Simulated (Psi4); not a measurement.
**H3O+ (oxonium): a chain of runs**

Aim: a structure relaxation (B3LYP-D3(BJ)/6-31G**), then the harmonic vibrations, then a single-point energy (CCSD(T)/cc-pVDZ) of H3O+ (oxonium). 

The results are computed with Psi4 1.11.

### 1 Starting point

The species is H3O+ (4 atoms), meant as a singlet with charge +1. As SMILES, `[OH3+]`. Geometry: relaxed at GFN2-xTB. The run starts from this shape.

Bond lengths: O1–H2 0.983 Å, O1–H3 0.983 Å, O1–H4 0.984 Å. Angles: H2–O1–H3 112.0°, H2–O1–H4 112.0°, H3–O1–H4 112.0°.

### 2 A structure relaxation at B3LYP-D3(BJ)/6-31G(d,p) (density fitting, Cartesian functions) (run 1)

input.dat reads:

```
memory 1.6 GB

molecule geom {
  1 1
  O      0.196050    -0.061020    -0.056900
  H      0.214230     0.919440     0.016470
  H     -0.413410    -0.366620    -0.765680
  H      0.003130    -0.491800     0.806120
  units angstrom
}

set {
  basis        6-31G**
  reference    rks
  geom_maxiter 60
}

energy_value, wavefunction = optimize("b3lyp-d3bj2b", return_wfn=True)
print_variables()
```

Command:

```bash
$ psi4 input.dat output.dat -n 1
```

output.dat:

```text
Psi4 1.11 release

gradient() will perform analytic gradient computation.

   => Loading Basis Set <=

    Name: 6-31G**
    Role: ORBITAL
    Keyword: BASIS

   => B3LYP-D3(BJ): Empirical Dispersion <=

        s6 =       1.000000
        s8 =       1.988900
        a1 =       0.398100
        a2 =       4.421100

         ---------------------------------------------------------
                                   SCF
                              RKS Reference
                        1 Threads,   1525 MiB Core
         ---------------------------------------------------------

  ==> Geometry <==

    Molecular point group: c1
    Full point group: C1

    Geometry (in Angstrom), charge = 1, multiplicity = 1:

       Center              X                  Y                   Z               Mass
    ------------   -----------------  -----------------  -----------------  -----------------
         O            0.041556430490    -0.012934319758    -0.012061539332    15.994914619570
         H            0.059736430490     0.967525680242     0.061308460668     1.007825032230
         H           -0.567903569510    -0.318534319758    -0.720841539332     1.007825032230
         H           -0.151363569510    -0.443714319758     0.850958460668     1.007825032230

  Running in c1 symmetry.

  Rotational constants: A =     10.90795  B =     10.90756  C =      6.28897 [cm^-1]
  Rotational constants: A = 327011.96844  B = 327000.42069  C = 188538.67727 [MHz]
  Nuclear repulsion =   13.886771327638634

  Charge       = 1
  Multiplicity = 1
  Electrons    = 10
  Nalpha       = 5
  Nbeta        = 5

  ==> Algorithm <==

  SCF Algorithm Type is DF.
  DIIS enabled.
  MOM disabled.
  Fractional occupation disabled.
  Guess Type is SAD.
  Energy threshold   = 1.00e-08
  Density threshold  = 1.00e-08
  Integral threshold = 1.00e-12

  ==> Primary Basis <==

  Basis Set: 6-31G**
    Blend: 6-31G**
    Number of shells: 15
    Number of basis functions: 30
    Number of Cartesian functions: 30
    Spherical Harmonics?: false
    Max angular momentum: 2

  ==> DFT Potential <==

   => LibXC <=

    Version 7.1.2

   => Composite Functional: B3LYP-D3BJ2B <=

    B3LYP-d3bj2b Hyb-GGA Exchange-Correlation Functional

    Deriv               =              1
    GGA                 =           TRUE
    Meta                =          FALSE

    Exchange Hybrid     =           TRUE
    MP2 Hybrid          =          FALSE

   => Exchange Functionals <=

    0.0800   Slater exchange
    0.7200         Becke 88

   => Exact (HF) Exchange <=

    0.2000               HF

   => Correlation Functionals <=

    0.1900   Vosko, Wilk & Nusair (VWN5_RPA)
    0.8100   Lee, Yang & Parr

   => LibXC Density Thresholds  <==

    XC_HYB_GGA_XC_B3LYP:  1.00E-15

   => Molecular Quadrature <=

    Radial Scheme          =       TREUTLER
    Pruning Scheme         =           NONE
    Nuclear Scheme         =       TREUTLER

    Blocking Scheme        =         OCTREE
    BS radius alpha        =              1
    Pruning alpha          =              1
    Radial Points          =             75
    Spherical Points       =            302
    Total Points           =          87821
    Total Blocks           =            711
    Max Points             =            255
    Max Functions          =             30
    Weights Tolerance      =       1.00E-15

   => Loading Basis Set <=

    Name: (6-31G** AUX)
    Role: JKFIT
    Keyword: DF_BASIS_SCF

  ==> Integral Setup <==

  DFHelper Memory: AOs need 0.001 GiB; user supplied 1.043 GiB.
  SCF_SUBTYPE=INCORE selected. In-core MEM_DF algorithm will be used.
  Using in-core AOs.

  ==> MemDFJK: Density-Fitted J/K Matrices <==

    J tasked:                   Yes
    K tasked:                   Yes
    wK tasked:                   No
    Memory [MiB]:              1067
    Algorithm:                 Core
    Schwarz Cutoff:           1E-12
    Mask sparsity (%):       0.0000
    Fitting Condition:        1E-10

   => Auxiliary Basis Set <=

  Basis Set: (6-31G** AUX)
    Blend: CC-PVDZ-JKFIT
    Number of shells: 51
    Number of basis functions: 156
    Number of Cartesian functions: 156
    Spherical Harmonics?: false
    Max angular momentum: 3

  Cached 100.0% of DFT collocation blocks in 0.075 [GiB].

  Minimum eigenvalue in the overlap matrix is 1.8780436658E-02.
  Reciprocal condition number of the overlap matrix is 3.5154070885E-03.
    Using symmetric orthogonalization.

  ==> Pre-Iterations <==

  SCF Guess: Superposition of Atomic Densities via on-the-fly atomic UHF (no occupation information).

   -------------------------
    Irrep   Nso     Nmo
   -------------------------
     A         30      30
   -------------------------
    Total      30      30
   -------------------------

  ==> Iterations <==

                           Total Energy        Delta E     RMS |[F,P]|

   @DF-RKS iter SAD:   -76.86095406835645   -7.68610e+01   0.00000e+00
   @DF-RKS iter   1:   -76.65156740230826    2.09387e-01   1.35334e-02 DIIS/ADIIS
   @DF-RKS iter   2:   -76.61237396472714    3.91934e-02   1.74851e-02 DIIS/ADIIS
   @DF-RKS iter   3:   -76.70658547999221   -9.42115e-02   3.11253e-04 DIIS/ADIIS
   @DF-RKS iter   4:   -76.70661821494151   -3.27349e-05   7.19922e-05 DIIS
   @DF-RKS iter   5:   -76.70661988082466   -1.66588e-06   9.76946e-06 DIIS
   @DF-RKS iter   6:   -76.70661990970484   -2.88802e-08   7.43456e-08 DIIS
   @DF-RKS iter   7:   -76.70661990970800   -3.15481e-12   5.69921e-09 DIIS
  Energy and wave function converged.

  ==> Post-Iterations <==

   Electrons on quadrature grid:
      Ntotal   =    9.9999985960 ; deviation = -1.404e-06

[... 23 lines left out ...]
  @DF-RKS Final Energy:   -76.70661990970800
[... 4 lines left out ...]
    One-Electron Energy =                -128.4043131146931387
[... 1 line left out ...]
    DFT Exchange-Correlation Energy =      -7.6051318654801188
[... 1 line left out ...]
    VV10 Nonlocal Energy =                  0.0000000000000000
[... 15 lines left out ...]
 Dipole X            :         -0.0299742           -0.6180902           -0.6480644
[... 1 line left out ...]
 Dipole Z            :          0.0087021            0.1793975            0.1880996
[... 118 lines left out ...]
	                                 ==> Convergence Check <==
[... 6 lines left out ...]
	   Step    Total Energy     Delta E     Max Force     RMS Force      Max Disp      RMS Disp   ~
[... 79 lines left out ...]
    Weights Tolerance      =       1.00E-15
[... 41 lines left out ...]
   @DF-RKS iter   0:   -76.70727229807230   -7.67073e+01   1.83199e-04
[... 1 line left out ...]
   @DF-RKS iter   2:   -76.70666054077708   -2.04161e-07   4.54148e-05 DIIS
[... 1 line left out ...]
   @DF-RKS iter   4:   -76.70666117055977   -4.52243e-08   6.28235e-07 DIIS
[... 1 line left out ...]
   @DF-RKS iter   6:   -76.70666117070003   -2.55795e-13   3.38804e-09 DIIS
[... 7 lines left out ...]
    Final Occupation by Irrep:
[... 9 lines left out ...]
    Nuclear Repulsion Energy =             13.8900939524840883
[... 1 line left out ...]
    Two-Electron Energy =                  45.4233818224311605
[... 1 line left out ...]
    Empirical Dispersion Energy =          -0.0010628854322068
[... 1 line left out ...]
    Total Energy =                        -76.7066611707000447
[... 15 lines left out ...]
 Dipole Y            :          0.0095012            0.1877096            0.1972107
[... 42 lines left out ...]
    Weights Tolerance      =       1.00E-15
[... 47 lines left out ...]
	Measures of convergence in internal coordinates in au.
[... 6 lines left out ...]
	  Convergence Criteria     1.00e-06 *    3.00e-04 *             o    1.20e-03 *             o
[... 86 lines left out ...]
                           Total Energy        Delta E     RMS |[F,P]|
[... 2 lines left out ...]
   @DF-RKS iter   1:   -76.70669954597493    1.70826e-03   1.17318e-04 DIIS/ADIIS
[... 1 line left out ...]
   @DF-RKS iter   3:   -76.70670336764857   -2.48949e-06   2.84326e-05 DIIS
[... 1 line left out ...]
   @DF-RKS iter   5:   -76.70670361422059   -7.30608e-10   4.30010e-08 DIIS
[... 1 line left out ...]
  Energy and wave function converged.
[... 12 lines left out ...]
  @DF-RKS Final Energy:   -76.70670361422192
[... 4 lines left out ...]
    One-Electron Energy =                -128.4391639764381239
[... 1 line left out ...]
    DFT Exchange-Correlation Energy =      -7.6067248886322609
[... 1 line left out ...]
    VV10 Nonlocal Energy =                  0.0000000000000000
[... 15 lines left out ...]
 Dipole X            :         -0.0312326           -0.5666935           -0.5979262
[... 1 line left out ...]
 Dipole Z            :          0.0090555            0.1642036            0.1732590
[... 87 lines left out ...]
	                                 ==> Convergence Check <==
[... 6 lines left out ...]
	   Step    Total Energy     Delta E     Max Force     RMS Force      Max Disp      RMS Disp
[... 68 lines left out ...]
    Weights Tolerance      =       1.00E-15
[... 21 lines left out ...]
   @DF-RKS iter   0:   -76.70678717290079   -7.67068e+01   5.53626e-05
[... 1 line left out ...]
   @DF-RKS iter   2:   -76.70670398357873   -2.05189e-08   1.50841e-05 DIIS
[... 1 line left out ...]
   @DF-RKS iter   4:   -76.70670405299745   -4.61182e-09   1.87038e-07 DIIS
[... 1 line left out ...]
  Energy and wave function converged.
[... 29 lines left out ...]
  @DF-RKS Final Energy:   -76.70670405300984
[... 4 lines left out ...]
    One-Electron Energy =                -128.4409401695410224
[... 1 line left out ...]
    DFT Exchange-Correlation Energy =      -7.6068086166330460
[... 1 line left out ...]
    VV10 Nonlocal Energy =                  0.0000000000000000
[... 15 lines left out ...]
 Dipole X            :         -0.0313067           -0.5619372           -0.5932439
[... 1 line left out ...]
 Dipole Z            :          0.0090770            0.1628628            0.1719398
[... 24 lines left out ...]
  Nuclear repulsion =   13.901273587662150

   => Molecular Quadrature <=

    Radial Scheme          =       TREUTLER
    Pruning Scheme         =           NONE
    Nuclear Scheme         =       TREUTLER

    Blocking Scheme        =         OCTREE
    BS radius alpha        =              1
    Pruning alpha          =              1
    Radial Points          =             75
    Spherical Points       =            302
    Total Points           =          87803
    Total Blocks           =            715
    Max Points             =            256
    Max Functions          =             30
    Weights Tolerance      =       1.00E-15

  -Total Gradient:
     Atom            X                  Y                   Z
    ------   -----------------  -----------------  -----------------
       1        0.000035339340    -0.000011137865    -0.000000830650
       2       -0.000014672209    -0.000004367311     0.000000936082
       3       -0.000007111925     0.000009647690     0.000009927810
       4       -0.000010221989     0.000010169261    -0.000006901958

	total time  =          1 seconds =       0.02 minutes

    			-----------------------------------------

    			 OPTKING 3.0: for geometry optimizations

    			        with contributions from

    			-----------------------------------------

	                            ===> Fragment 1 <==

	 Z (Atomic Numbers)          Masses                          Geom
	       8.000000            15.994915          0.07139586 -0.02225869 -0.02069223
	       1.000000             1.007825          0.15384616  1.82726894  0.10472596
	       1.000000             1.007825         -1.03949394 -0.61799322 -1.38241968
	       1.000000             1.007825         -0.24745631 -0.85601419  1.60609435

	 - Coordinate -           - BOHR/RAD -       - ANG/DEG -
	 R(1,2)           =         1.855608           0.981945
	 R(1,3)           =         1.855607           0.981945
	 R(1,4)           =         1.855599           0.981941
[... 5 lines of this table left out ...]
	 O(4,1,2,3)       =         0.765365          43.852163

	        --- Internal Coordinate Step in ANG or DEG, aJ/ANG or AJ/DEG ---
	-------------------------------------------------------------------------------
	           Coordinate      Previous         Force          Change          New
	           ----------      --------        ------          ------        ------
	               R(1,2)       0.98195        0.00005       -0.00001       0.98194
	               R(1,3)       0.98194        0.00004       -0.00001       0.98194
	               R(1,4)       0.98194        0.00007       -0.00000       0.98194
[... 5 lines of this table left out ...]
	           O(4,1,2,3)      43.85216       -0.00000       -0.04841      43.80375
	-------------------------------------------------------------------------------

	                                 ==> Convergence Check <==

	Measures of convergence in internal coordinates in au.

	Criteria marked as inactive (o), active & met (*), and active & unmet ( ).

	----------------------------------------------------------------------------------------------
	   Step    Total Energy     Delta E     Max Force     RMS Force      Max Disp      RMS Disp
	----------------------------------------------------------------------------------------------
	  Convergence Criteria     1.00e-06 *    3.00e-04 *             o    1.20e-03 *             o
	----------------------------------------------------------------------------------------------
	     4     -76.70670405   -4.39e-07 *    9.97e-06 *    6.87e-06 o    8.61e-04 *    5.17e-04 o  ~
	----------------------------------------------------------------------------------------------

Next Geometry in Ang
	Fragment 1 (Ang)

	    O   0.0375684253  -0.0117113016  -0.0108944805
	    H   0.0815075031   0.9670002877   0.0554054424
	    H  -0.5500352007  -0.3270873399  -0.7316289988
	    H  -0.1308725268  -0.4530424855   0.8499503106

    Final optimized geometry and variables:
    Molecular point group: c1
    Full point group: C1

    Geometry (in Angstrom), charge = 1, multiplicity = 1:

    O            0.037781061342    -0.011778790392    -0.010949853911
    H            0.081411880606     0.966949079570     0.055418592814
    H           -0.550076503596    -0.327027926213    -0.731544992564
    H           -0.130948237447    -0.452983202215     0.849908527399

  Variable Map:
  ----------------------------------------------------------------------------
  "B3LYP-D3(BJ) DISPERSION CORRECTION ENERGY" =>      -0.001062691280
  "CURRENT ENERGY"                            =>     -76.706704053010
  "CURRENT REFERENCE ENERGY"                  =>     -76.706704053010
  "DD SOLVATION ENERGY"                       =>       0.000000000000
  "DFT FUNCTIONAL TOTAL ENERGY"               =>     -76.705641361730
  "DFT TOTAL ENERGY"                          =>     -76.706704053010
  "DFT VV10 ENERGY"                           =>       0.000000000000
  "DFT XC ENERGY"                             =>      -7.606808616633
  "DISPERSION CORRECTION ENERGY"              =>      -0.001062691280
  "GRID ELECTRONS ALPHA"                      =>       4.999999630520
  "GRID ELECTRONS BETA"                       =>       4.999999630520
  "GRID ELECTRONS TOTAL"                      =>       9.999999261041
  "NUCLEAR REPULSION ENERGY"                  =>      13.901273587662
  "ONE-ELECTRON ENERGY"                       =>    -128.440940169541
  "OPTIMIZATION ITERATIONS"                   =>       4.000000000000
  "PCM POLARIZATION ENERGY"                   =>       0.000000000000
  "PE ENERGY"                                 =>       0.000000000000
  "SCF ITERATION ENERGY"                      =>     -76.706704053010
  "SCF ITERATIONS"                            =>       5.000000000000
  "SCF TOTAL ENERGY"                          =>     -76.706704053010
  "TWO-ELECTRON ENERGY"                       =>      45.440833836782
  "XC GRID RADIAL POINTS"                     =>      75.000000000000
  "XC GRID SPHERICAL POINTS"                  =>     302.000000000000
  "XC GRID TOTAL POINTS"                      =>   87803.000000000000

  Array Variable Map:
  ----------------------------------------------------------------------------
  "-D GRADIENT"                               =>      -0.000002559043 ... 0.000003211962 4 by 3
  "B3LYP-D3(BJ) DISPERSION CORRECTION GRADIENT" =>      -0.000002559043 ... 0.000003211962 4 by 3
  "CURRENT DIPOLE"                            =>      -0.593243920479 ... 0.171939824426 1 by 3
  "CURRENT GRADIENT"                          =>       0.000035339340 ... -0.000006901958 4 by 3
  "DFT TOTAL GRADIENT"                        =>       0.000035339340 ... -0.000006901958 4 by 3
  "DISPERSION CORRECTION GRADIENT"            =>      -0.000002559043 ... 0.000003211962 4 by 3
  "SCF DIPOLE"                                =>      -0.593243920479 ... 0.171939824426 1 by 3
  "SCF TOTAL ENERGIES"                        =>     -76.706787172901 ... -76.706704053010 1 by 6
  "SCF TOTAL GRADIENT"                        =>       0.000035339340 ... -0.000006901958 4 by 3

    Psi4 run time: 0:00:06.70

[set-up sections that repeat, and orbital energies of the middle runs, are left out above]
```

On the terminal:

```text
Optimizer: Optimization complete!
```

It took 7.8 s on 1 thread of Intel Xeon Platinum 8488C (Sapphire Rapids), shared host; peak memory 0.31 GiB.

Step by step:

| step | energy from the first frame kept (eV) | largest force (eV/Å) |
| --- | --- | --- |
| 0 | 0.0000 | 0.1842 |
| 1 | -0.0011 | 0.1302 |
| 2 | -0.0023 | 0.0142 |
| 3 | -0.0023 | 0.0019 |

After the run. Bond lengths: O1–H2 0.982 Å, O1–H3 0.982 Å, O1–H4 0.982 Å. Angles: H2–O1–H3 113.3°, H2–O1–H4 113.3°, H3–O1–H4 113.3°.

(Continued in part 2 of 2.)
